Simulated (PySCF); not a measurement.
Molecule: Sulfur Dicyanide (N#CSC#N, C₂N₂S).

Atom-mapped SMILES (the numbers label the heavy atoms): `[N:1]#[C:2][S:3][C:4]#[N:5]`.

Spin–spin couplings on one PBE0-D3(BJ)/def2-SVP geometry, PySCF 2.14, gas phase, non-relativistic, equivalent pairs averaged; isotopes 13C, 33S, 15N; basis pcJ-1.

**Question.** How do the couplings (Hz) change with the functional? Times are CPU seconds on shared hosts with different chips, so compare them loosely.

**Answer.** 
```tsv
functional	functions	1J(C2,S3)	1J(N1,C2)	2J(N1,S3)	2J(C2,C4)	core-s
LDA	139	-39.7	4.6	7.1	-2.2	4.4
PBE	139	-39.3	1.5	6.8	-3.9	6.5
KT2	139	-36.8	8.6	6.9	-5.8	6.8
B3LYP	139	-35.5	-8.8	6.3	-5.5	10
PBE0	139	-34.0	-8.0	6.2	-6.8	6.8
B97-2	139	-30.2	-7.5	5.8	-7.7	6.7
BHandHLYP	139	-30.4	-24.6	5.3	-11.3	7.6
CAM-B3LYP	139	-34.7	-12.3	6.0	-5.6	9.1
``` Left out for a near triplet instability: HF/pcJ-1.

Hardware used for the timed runs behind this: one thread of Arm Neoverse V2 or Intel Xeon Platinum 8375C. The machines were shared with other jobs.
